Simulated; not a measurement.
Spin states of CH2O (C=O). Each multiplicity (1, 3) was relaxed separately, from its own PBE0/def2-TZVP geometry; that of the singlet:

```xyz
4

C     -0.0049     0.0005     0.0000
O      1.1832    -0.1311    -0.0007
H     -0.6927    -0.8690     0.0039
H     -0.4857     0.9996    -0.0032
```

Charge 0. Energies are electronic, without zero-point terms. Only these multiplicities were tried. The multiplicity alone is fixed; the spatial state is the one that the search reached.

**Question.** Which multiplicity is lowest with frozen-core CCSD(T)/def2-TZVP (unrestricted), and by how much?

**Answer.** Singlet < triplet. The singlet lies lowest; the triplet follows 73.3 kcal/mol above it.

| state | ΔE (kcal/mol) | <S²> of the reference | point group | bonding | Hessian |
|---|---|---|---|---|---|
| singlet | 0.0 | 0.00 | C2v | same bonds | minimum |
| triplet | 73.3 | 2.02 | Cs | same bonds | minimum |

- singlet: Bonds (Å): C1–O2 1.209, C1–H3 1.106, C1–H4 1.106; angles (°): O2–C1–H3 121.8, O2–C1–H4 121.8, H3–C1–H4 116.3.
- triplet: Bond lengths (Å): C1–O2 1.315, C1–H3 1.098, C1–H4 1.098; angles (°): O2–C1–H3 113.5, O2–C1–H4 113.5, H3–C1–H4 115.4.
